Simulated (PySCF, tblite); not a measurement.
# C₅H₁₀: bond homolysis, part 2 of 4

tblite 0.8.0 and PySCF 2.14.0. Atoms count from 0.

## 11. Optimising the geometry with GFN2-xTB

This step treats C₃H₅ radical, labelled `[CH]1CC1` (the label fixes atoms and charge, not where charge and spin sit).

Job settings and geometry (Å):

```
{"job": {"kind": "relax", "xc": "GFN2-xTB", "basis": "xTB"}, "charge": 0, "multiplicity": 2}
C     -0.349600     0.552200     0.183200
C     -1.350200    -0.410600     0.756900
C     -1.773300     0.541400    -0.272500
H     -0.084700     1.409600     0.817900
H     -1.238500    -1.475100     0.507700
H     -1.691200    -0.268600     1.798600
H     -1.995400     0.161400    -1.287000
H     -2.432000     1.383500     0.025200
```

Log:

```text
step      E/eV     max force
  0    -240.26948    2.475
  1    -240.41263    1.590
  2    -240.45832    0.535
  3    -240.46948    0.543
  4    -240.49160    0.380
  5    -240.50216    0.296
  6    -240.50799    0.237
  7    -240.51675    0.356
  8    -240.52334    0.324
  9    -240.52672    0.146
 10    -240.52764    0.073
 11    -240.52808    0.064
 12    -240.52851    0.067
 13    -240.52892    0.060
 14    -240.52926    0.046
 15    -240.52949    0.042
 16    -240.52963    0.041
 17    -240.52975    0.036
 18    -240.52988    0.028
 19    -240.52998    0.032
 20    -240.53003    0.021
 21    -240.53005    0.015
 22    -240.53006    0.010
 23    -240.53008    0.010
 24    -240.53008    0.009
```

Step by step:

```csv
step,energy from step 0 (eV),largest force (eV/Å)
0,0.0000,2.4746
1,-0.1432,1.5896
2,-0.1888,0.5350
3,-0.2000,0.5434
4,-0.2221,0.3804
5,-0.2327,0.2959
6,-0.2385,0.2368
7,-0.2473,0.3560
8,-0.2539,0.3242
9,-0.2572,0.1458
10,-0.2582,0.0734
11,-0.2586,0.0641
12,-0.2590,0.0666
13,-0.2594,0.0604
14,-0.2598,0.0457
15,-0.2600,0.0416
16,-0.2602,0.0412
17,-0.2603,0.0363
18,-0.2604,0.0276
19,-0.2605,0.0324
20,-0.2606,0.0205
21,-0.2606,0.0151
22,-0.2606,0.0103
23,-0.2606,0.0100
24,-0.2606,0.0087
```

Distances of close pairs at the start and the end, largest changes first:

```csv
bond,before (Å),after (Å),change (Å)
C1–C2,1.465,1.518,+0.054
C0–C1,1.502,1.461,-0.042
C0–C2,1.495,1.461,-0.034
C0–H3,1.099,1.069,-0.030
C2–H7,1.110,1.085,-0.024
C2–H6,1.106,1.082,-0.024
C1–H5,1.105,1.085,-0.020
C1–H4,1.099,1.082,-0.017
```

The final coordinates are the input of the step that follows.

## 12. Vibrational analysis with GFN2-xTB

Job settings and geometry (Å):

```
{"job": {"kind": "ir", "xc": "GFN2-xTB", "basis": "xTB"}, "charge": 0, "multiplicity": 2}
C     -0.448638     0.606951     0.267072
C     -1.350892    -0.414299     0.792961
C     -1.803968     0.564120    -0.275834
H      0.098575     1.387659     0.749962
H     -1.215027    -1.443451     0.487719
H     -1.729440    -0.326577     1.806459
H     -1.958761     0.166159    -1.270027
H     -2.506725     1.353364    -0.028378
```

Log:

```text
mode    cm-1     km/mol
  1     579.6     27.94
  2     777.1      2.16
  3     789.7      2.76
  4     936.2      0.14
  5     978.8      9.01
  6    1033.1     12.10
  7    1036.1      3.16
  8    1064.1      7.57
  9    1072.0      4.73
 10    1119.7      1.27
 11    1352.5      1.51
 12    1425.6      0.44
 13    1470.2      1.00
 14    2997.5     21.39
 15    3005.8     43.05
 16    3046.0     23.75
 17    3049.7     31.56
 18    3155.2     42.09
ZPE 172.795  H(298)-E 184.261  G(298)-E 107.636 kJ/mol  S 257.00 J/(mol K)
```

Which atoms move in the most intense modes:

```csv
cm⁻¹,km/mol,atoms
580,27.9,H3 71 %
979,9.0,"H3 43 %, C1 16 %, C2 16 %"
1033,12.1,"H7 23 %, H5 23 %, C0 20 %"
2998,21.4,"H5 47 %, H7 40 %"
3006,43.0,"H7 50 %, H5 43 %"
3046,23.8,"H4 45 %, H6 44 %"
3050,31.6,"H6 47 %, H4 46 %"
3155,42.1,H3 92 %
```

## 13. Relaxing the molecule at PBE0-D3(BJ)/def2-SVP

This step treats C₃H₅ radical, labelled `[CH]1CC1` (the label fixes atoms and charge, not where charge and spin sit).

Settings changed since step 12:

```diff
@@ -1,2 +1,2 @@
-{"job": {"kind": "ir", "xc": "GFN2-xTB", "basis": "xTB"}, "charge": 0, "multiplicity": 2}
+{"job": {"xc": "PBE0", "basis": "def2-SVP", "d3": "d3bj", "grid": 1, "kind": "geom"}, "charge": 0, "multiplicity": 2}
 C     -0.448638     0.606951     0.267072
```

Log:

```text
step   0  E = -116.98998629  max force = 0.011774
step   1  E = -116.99090149  max force = 0.002133
step   2  E = -116.99092229  max force = 0.000175
step   3  E = -116.99092448  max force = 0.000223
optimisation converged
```

Wall time 15 s (1 thread of AMD EPYC, shared host).

Relaxation path:

```csv
step,energy from step 0 (eV),largest force component (eV/Å)
0,0.0000,0.6054
1,-0.0249,0.1097
2,-0.0255,0.0090
3,-0.0255,0.0115
```

Close pairs (by a distance rule), those that changed most:

```csv
bond,before (Å),after (Å),change (Å)
C0–H3,1.069,1.090,+0.021
C2–H6,1.082,1.097,+0.015
C1–H4,1.082,1.097,+0.015
C2–H7,1.085,1.097,+0.012
C1–H5,1.085,1.097,+0.012
C1–C2,1.518,1.523,+0.005
C0–C2,1.461,1.463,+0.002
C0–C1,1.461,1.463,+0.002
```

The end geometry:

```xyz
8
charge 0, multiplicity 2
C    -0.4510    0.6068    0.2786
C    -1.3581   -0.4203    0.7907
C    -1.8028    0.5684   -0.2791
H     0.1360    1.3904    0.7581
H    -1.2110   -1.4627    0.4805
H    -1.7608   -0.3220    1.8067
H    -1.9489    0.1769   -1.2939
H    -2.5167    1.3576   -0.0109
```

```csv
at the end point,value
point group (found at 0.08 Å tolerance),Cs
"rotational constants (GHz, main isotopes)","23.709, 20.871, 13.257"
dipole moment (D),0.57
⟨S²⟩,0.754
```

## 14. Single point (C2H5 radical): B3LYP-D3(BJ)/def2-TZVP

Geometry: PBE0-D3(BJ)/def2-SVP.

Job settings and geometry (Å):

```
{"job": {"kind": "sp", "xc": "B3LYP", "basis": "def2-TZVP", "d3": "d3bj", "grid": 2}, "charge": 0, "multiplicity": 2}
C      1.991079    -0.439538     0.026549
C      0.924206    -0.002975    -0.904353
H      2.880794    -0.826171    -0.512370
H      1.655067    -1.253950     0.688303
H      2.351261     0.387202     0.659741
H      0.929024     1.002046    -1.334183
H      0.196895    -0.716245    -1.300790
```

Log:

```text
coarse grid: 5272 points
cycle   1  E = -79.1756307182  dE = -9.696e-02  |g| = 2.086e-01  |ddm| = 1.197e+00
cycle   2  E = -79.1690306093  dE =  6.600e-03  |g| = 2.425e-01  |ddm| = 3.033e-01
cycle   3  E = -79.2003667551  dE = -3.134e-02  |g| = 1.283e-02  |ddm| = 1.748e-01
cycle   4  E = -79.2005011101  dE = -1.344e-04  |g| = 3.714e-03  |ddm| = 1.604e-02
cycle   5  E = -79.2005129443  dE = -1.183e-05  |g| = 1.106e-03  |ddm| = 4.574e-03
cycle   6  E = -79.2005142798  dE = -1.335e-06  |g| = 5.824e-04  |ddm| = 2.000e-03
final grid: 49280 points
cycle   7  E = -79.1969065045  dE = -1.946e-05  |g| = 2.740e-03  |ddm| = 1.489e-02
cycle   8  E = -79.1969049393  dE =  1.565e-06  |g| = 3.221e-03  |ddm| = 4.013e-03
cycle   9  E = -79.1969103037  dE = -5.364e-06  |g| = 1.103e-04  |ddm| = 2.177e-03
cycle  10  E = -79.1969103100  dE = -6.311e-09  |g| = 4.425e-05  |ddm| = 1.162e-04
converged SCF energy = -79.1969103100
```

It took 3.7 s on 1 thread of AMD EPYC, shared host.

## 15. Single point (C₃H₅ radical): B3LYP-D3(BJ)/def2-TZVP

Geometry: PBE0-D3(BJ)/def2-SVP.

Job settings and geometry (Å):

```
{"job": {"kind": "sp", "xc": "B3LYP", "basis": "def2-TZVP", "d3": "d3bj", "grid": 2}, "charge": 0, "multiplicity": 2}
C     -0.451005     0.606808     0.278643
C     -1.358067    -0.420300     0.790653
C     -1.802822     0.568444    -0.279145
H      0.136019     1.390377     0.758124
H     -1.211039    -1.462705     0.480483
H     -1.760837    -0.321978     1.806732
H     -1.948914     0.176919    -1.293927
H     -2.516683     1.357564    -0.010890
```

Log:

```text
coarse grid: 6360 points
cycle   1  E = -117.2438734523  dE =  2.825e-01  |g| = 2.186e-01  |ddm| = 1.395e+00
cycle   2  E = -117.2347967616  dE =  9.077e-03  |g| = 2.665e-01  |ddm| = 3.689e-01
cycle   3  E = -117.2720753732  dE = -3.728e-02  |g| = 1.776e-02  |ddm| = 2.180e-01
cycle   4  E = -117.2722851424  dE = -2.098e-04  |g| = 6.932e-03  |ddm| = 3.019e-02
cycle   5  E = -117.2723131279  dE = -2.799e-05  |g| = 3.954e-03  |ddm| = 8.098e-03
cycle   6  E = -117.2723219126  dE = -8.785e-06  |g| = 1.144e-03  |ddm| = 4.279e-03
final grid: 60488 points
cycle   7  E = -117.2676228201  dE = -2.516e-05  |g| = 3.283e-03  |ddm| = 1.711e-02
cycle   8  E = -117.2676198785  dE =  2.942e-06  |g| = 4.084e-03  |ddm| = 5.674e-03
cycle   9  E = -117.2676284926  dE = -8.614e-06  |g| = 1.241e-04  |ddm| = 3.117e-03
cycle  10  E = -117.2676285063  dE = -1.371e-08  |g| = 5.212e-05  |ddm| = 2.053e-04
cycle  11  E = -117.2676285091  dE = -2.789e-09  |g| = 2.355e-05  |ddm| = 9.986e-05
converged SCF energy = -117.2676285091
```

Run time: 7.2 s. Hardware: 1 thread of AMD EPYC, shared host.

## 16. Relaxing the molecule with GFN2-xTB

This step treats C5H9 radical, labelled `CC[C]1CC1` (the label fixes atoms and charge, not where charge and spin sit).

Job settings and geometry (Å):

```
{"job": {"kind": "relax", "xc": "GFN2-xTB", "basis": "xTB"}, "charge": 0, "multiplicity": 2}
C      1.974800    -0.431600     0.050400
C      0.732700     0.082700    -0.734600
C     -0.348400     0.550800     0.191700
C     -1.341900    -0.404600     0.759300
C     -1.794000     0.545200    -0.264400
H      2.740900    -0.777300    -0.631100
H      1.690400    -1.254700     0.710900
H      2.398100     0.380300     0.689700
H      1.049400     0.882100    -1.396200
H      0.342300    -0.734300    -1.351800
H     -1.242200    -1.475200     0.489500
H     -1.688700    -0.273600     1.807200
H     -2.007000     0.158000    -1.259400
H     -2.436000     1.372600     0.011300
```

Log:

```text
step      E/eV     max force
  0    -412.77419    2.115
  1    -412.90888    1.165
  2    -412.93537    0.525
  3    -412.94264    0.214
  4    -412.94849    0.226
  5    -412.95449    0.311
  6    -412.96350    0.372
  7    -412.97244    0.308
  8    -412.97823    0.197
  9    -412.98158    0.160
 10    -412.98466    0.174
 11    -412.98847    0.201
 12    -412.99245    0.204
 13    -412.99562    0.123
 14    -412.99806    0.124
 15    -413.00045    0.108
 16    -413.00267    0.131
 17    -413.00415    0.093
 18    -413.00506    0.080
 19    -413.00582    0.069
 20    -413.00664    0.076
 21    -413.00735    0.066
 22    -413.00786    0.044
 23    -413.00825    0.051
 24    -413.00858    0.044
 25    -413.00880    0.034
 26    -413.00893    0.033
 27    -413.00905    0.030
 28    -413.00918    0.030
 29    -413.00931    0.031
 30    -413.00941    0.028
 31    -413.00952    0.033
 32    -413.00967    0.037
 33    -413.00991    0.039
 34    -413.01019    0.038
 35    -413.01043    0.039
 36    -413.01063    0.041
 37    -413.01080    0.037
 38    -413.01094    0.028
 39    -413.01104    0.020
 40    -413.01109    0.019
 41    -413.01113    0.020
 42    -413.01117    0.018
 43    -413.01121    0.014
 44    -413.01124    0.018
 45    -413.01127    0.016
 46    -413.01129    0.010
```

Relaxation path: (not every step is listed)

```csv
step,energy from step 0 (eV),largest force (eV/Å)
0,0.0000,2.1147
1,-0.1347,1.1652
2,-0.1612,0.5251
3,-0.1685,0.2140
4,-0.1743,0.2257
5,-0.1803,0.3113
6,-0.1893,0.3723
7,-0.1983,0.3079
8,-0.2040,0.1970
11,-0.2143,0.2008
14,-0.2239,0.1239
17,-0.2300,0.0926
20,-0.2325,0.0756
23,-0.2341,0.0511
26,-0.2347,0.0325
29,-0.2351,0.0314
32,-0.2355,0.0370
35,-0.2362,0.0389
38,-0.2368,0.0277
41,-0.2369,0.0197
42,-0.2370,0.0176
43,-0.2370,0.0144
44,-0.2371,0.0178
45,-0.2371,0.0159
46,-0.2371,0.0105
```

Distances of close pairs at the start and the end, largest changes first:

```csv
bond,before (Å),after (Å),change (Å)
C3–C4,1.468,1.521,+0.053
C2–C4,1.516,1.465,-0.051
C3–H11,1.112,1.082,-0.030
C0–H7,1.117,1.087,-0.029
C0–C1,1.557,1.528,-0.029
C2–C3,1.491,1.465,-0.025
C1–C2,1.499,1.474,-0.025
C3–H10,1.109,1.086,-0.022
```

The next job starts from the end point, and lists it.

## 17. Vibrational analysis with GFN2-xTB

Job settings and geometry (Å):

```
{"job": {"kind": "ir", "xc": "GFN2-xTB", "basis": "xTB"}, "charge": 0, "multiplicity": 2}
C      1.957073    -0.417340     0.074393
C      0.788093     0.060243    -0.785624
C     -0.391510     0.394560     0.032379
C     -1.334941    -0.437666     0.783933
C     -1.815609     0.541637    -0.276055
H      2.795870    -0.714839    -0.550797
H      1.654460    -1.267303     0.681608
H      2.284896     0.378464     0.739009
H      1.089925     0.933372    -1.372384
H      0.526458    -0.733287    -1.506087
H     -1.382813    -1.503979     0.583373
H     -1.554296    -0.196861     1.815435
H     -2.204142     0.162280    -1.216201
H     -2.343138     1.420951     0.069418
```

Log:

```text
mode    cm-1     km/mol
  1      57.1      0.12
  2     185.5      1.37
  3     193.0      0.18
  4     271.5      3.83
  5     435.5      1.65
  6     762.6      3.10
  7     770.0      8.34
  8     800.4      3.40
  9     850.2      0.84
 10     956.6      6.29
 11     996.9      8.81
 12    1016.3     11.72
 13    1047.1      4.22
 14    1058.4      0.91
 15    1079.8      1.65
 16    1097.5      3.26
 17    1122.6      3.27
 18    1145.7      4.19
 19    1226.5      0.63
 20    1309.6      4.17
 21    1409.2      1.12
 22    1421.1      3.62
 23    1429.4      0.03
 24    1451.0      1.53
 25    1497.2      2.40
 26    1503.0      0.89
 27    1521.3     16.71
 28    2806.9     41.16
 29    2947.5     39.84
 30    2989.4     27.29
 31    2998.7     53.29
 32    3033.1     43.53
 33    3037.4     39.52
 34    3041.9     19.95
 35    3046.0     35.12
 36    3051.7     47.77
ZPE 320.404  H(298)-E 339.163  G(298)-E 242.338 kJ/mol  S 324.75 J/(mol K)
```

The strongest bands and the atoms that carry them (share of the mass-weighted mode):

```csv
cm⁻¹,km/mol,atoms
2807,41.2,H9 92 %
2948,39.8,H8 92 %
2989,27.3,"H10 64 %, H12 25 %"
2999,53.3,"H12 66 %, H10 27 %"
3033,43.5,H5 88 %
3037,39.5,"H6 53 %, H7 37 %"
3046,35.1,"H13 75 %, H11 15 %"
3052,47.8,"H11 76 %, H13 16 %"
```

## 18. Geometry optimisation at PBE0-D3(BJ)/def2-SVP

This step treats C₅H₉ radical, labelled `CC[C]1CC1` (the label fixes atoms and charge, not where charge and spin sit).

Settings changed since step 17:

```diff
@@ -1,2 +1,2 @@
-{"job": {"kind": "ir", "xc": "GFN2-xTB", "basis": "xTB"}, "charge": 0, "multiplicity": 2}
+{"job": {"xc": "PBE0", "basis": "def2-SVP", "d3": "d3bj", "grid": 1, "kind": "geom"}, "charge": 0, "multiplicity": 2}
 C      1.957073    -0.417340     0.074393
```

Log:

```text
step   0  E = -195.47885774  max force = 0.010851
step   1  E = -195.48015892  max force = 0.002219
step   2  E = -195.48018027  max force = 0.000144
step   3  E = -195.48018027  max force = 0.000132
optimisation converged
```

Wall time 59 s (1 thread of AMD EPYC, shared host).

Step by step:

```csv
step,energy from step 0 (eV),largest force component (eV/Å)
0,0.0000,0.5580
1,-0.0354,0.1141
2,-0.0360,0.0074
3,-0.0360,0.0068
```

Close pairs (by a distance rule), those that changed most:

```csv
bond,before (Å),after (Å),change (Å)
C3–H11,1.082,1.097,+0.015
C4–H13,1.082,1.097,+0.015
C0–H6,1.088,1.101,+0.013
C0–H7,1.087,1.101,+0.013
C4–H12,1.086,1.099,+0.013
C3–H10,1.086,1.099,+0.013
C0–H5,1.088,1.100,+0.013
C1–H8,1.094,1.104,+0.009
```

The final coordinates are the input of the step that follows.

```csv
at the end point,value
point group (found at 0.08 Å tolerance),C1
"rotational constants (GHz, main isotopes)","12.718, 3.102, 2.718"
dipole moment (D),0.52
⟨S²⟩,0.754
```

## 19. Single point (C5H9 radical, CC[C]1CC1): B3LYP-D3(BJ)/def2-TZVP

Geometry: PBE0-D3(BJ)/def2-SVP.

Job settings and geometry (Å):

```
{"job": {"kind": "sp", "xc": "B3LYP", "basis": "def2-TZVP", "d3": "d3bj", "grid": 2}, "charge": 0, "multiplicity": 2}
C      1.974993    -0.433644     0.058135
C      0.790128     0.048742    -0.768236
C     -0.400031     0.392536     0.039567
C     -1.355762    -0.415657     0.800863
C     -1.818360     0.561116    -0.276369
H      2.824961    -0.710900    -0.583260
H      1.702880    -1.314116     0.660484
H      2.315195     0.349139     0.752871
H      1.079157     0.915967    -1.386894
H      0.498557    -0.740599    -1.494794
H     -1.422773    -1.492364     0.592245
H     -1.573837    -0.159053     1.844837
H     -2.203841     0.153986    -1.221106
H     -2.340953     1.467264     0.054209
```

Log:

```text
coarse grid: 11016 points
cycle   1  E = -195.8977996441  dE =  4.434e-01  |g| = 3.009e-01  |ddm| = 1.850e+00
cycle   2  E = -195.8799333418  dE =  1.787e-02  |g| = 3.613e-01  |ddm| = 6.435e-01
cycle   3  E = -195.9497697867  dE = -6.984e-02  |g| = 2.527e-02  |ddm| = 4.274e-01
cycle   4  E = -195.9500022986  dE = -2.325e-04  |g| = 1.943e-02  |ddm| = 3.827e-02
cycle   5  E = -195.9501857385  dE = -1.834e-04  |g| = 4.973e-03  |ddm| = 2.252e-02
cycle   6  E = -195.9502013746  dE = -1.564e-05  |g| = 1.412e-03  |ddm| = 5.864e-03
cycle   7  E = -195.9502029606  dE = -1.586e-06  |g| = 7.879e-04  |ddm| = 2.924e-03
final grid: 104392 points
cycle   8  E = -195.9420848053  dE = -4.916e-05  |g| = 4.136e-03  |ddm| = 4.150e-02
cycle   9  E = -195.9420806327  dE =  4.173e-06  |g| = 4.977e-03  |ddm| = 7.870e-03
cycle  10  E = -195.9420933372  dE = -1.270e-05  |g| = 2.763e-04  |ddm| = 4.331e-03
cycle  11  E = -195.9420933606  dE = -2.335e-08  |g| = 1.858e-04  |ddm| = 3.719e-04
cycle  12  E = -195.9420933771  dE = -1.652e-08  |g| = 3.214e-05  |ddm| = 1.639e-04
cycle  13  E = -195.9420933777  dE = -6.046e-10  |g| = 8.096e-06  |ddm| = 4.330e-05
converged SCF energy = -195.9420933777
```

Wall time 38 s (1 thread of AMD EPYC, shared host).

## 20. Geometry optimisation with GFN2-xTB

This step treats C5H9 radical, labelled `CC[C@@H]1[CH]C1` (the label fixes atoms and charge, not where charge and spin sit).

Job settings and geometry (Å):

```
{"job": {"kind": "relax", "xc": "GFN2-xTB", "basis": "xTB"}, "charge": 0, "multiplicity": 2}
C      1.974800    -0.431600     0.050400
C      0.732700     0.082700    -0.734600
C     -0.348400     0.550800     0.191700
C     -1.341900    -0.404600     0.759300
C     -1.794000     0.545200    -0.264400
H      2.740900    -0.777300    -0.631100
H      1.690400    -1.254700     0.710900
H      2.398100     0.380300     0.689700
H      1.049400     0.882100    -1.396200
H      0.342300    -0.734300    -1.351800
H     -0.089100     1.391000     0.831600
H     -1.688700    -0.273600     1.807200
H     -2.007000     0.158000    -1.259400
H     -2.436000     1.372600     0.011300
```

Log:

```text
step      E/eV     max force
  0    -412.67255    1.783
  1    -412.74804    0.856
  2    -412.77032    0.486
  3    -412.78227    0.450
  4    -412.79460    0.266
  5    -412.80330    0.239
  6    -412.80997    0.197
  7    -412.81425    0.185
  8    -412.81745    0.155
  9    -412.81979    0.119
 10    -412.82120    0.082
 11    -412.82204    0.068
 12    -412.82274    0.074
 13    -412.82350    0.075
 14    -412.82424    0.076
 15    -412.82482    0.069
 16    -412.82519    0.044
 17    -412.82541    0.035
 18    -412.82556    0.029
 19    -412.82567    0.030
 20    -412.82578    0.030
 21    -412.82587    0.027
 22    -412.82594    0.023
 23    -412.82600    0.023
 24    -412.82607    0.022
 25    -412.82614    0.020
 26    -412.82621    0.020
 27    -412.82626    0.021
 28    -412.82630    0.017
 29    -412.82632    0.013
 30    -412.82634    0.011
 31    -412.82636    0.011
 32    -412.82638    0.011
 33    -412.82640    0.016
 34    -412.82642    0.014
 35    -412.82645    0.012
 36    -412.82647    0.010
 37    -412.82650    0.013
 38    -412.82652    0.016
 39    -412.82654    0.013
 40    -412.82655    0.007
```

Step by step: (not every step is listed)

```csv
step,energy from step 0 (eV),largest force (eV/Å)
0,0.0000,1.7828
1,-0.0755,0.8559
2,-0.0978,0.4861
3,-0.1097,0.4501
4,-0.1221,0.2664
5,-0.1307,0.2388
6,-0.1374,0.1971
7,-0.1417,0.1853
8,-0.1449,0.1551
10,-0.1486,0.0817
12,-0.1502,0.0742
14,-0.1517,0.0761
16,-0.1526,0.0437
18,-0.1530,0.0293
20,-0.1532,0.0298
22,-0.1534,0.0234
24,-0.1535,0.0224
26,-0.1537,0.0203
28,-0.1538,0.0170
30,-0.1538,0.0111
32,-0.1538,0.0108
34,-0.1539,0.0142
35,-0.1539,0.0121
36,-0.1539,0.0099
37,-0.1540,0.0132
38,-0.1540,0.0164
39,-0.1540,0.0129
40,-0.1540,0.0073
```

Distances of close pairs at the start and the end, largest changes first:

```csv
bond,before (Å),after (Å),change (Å)
C3–H11,1.112,1.069,-0.043
C0–C1,1.557,1.525,-0.032
C0–H7,1.117,1.088,-0.029
C2–C3,1.491,1.462,-0.029
C1–C2,1.499,1.517,+0.018
C1–H8,1.085,1.093,+0.009
C3–C4,1.468,1.462,-0.006
C4–H12,1.089,1.083,-0.006
```

The final coordinates are the input of the step that follows.

(Continued in part 3 of 4.)
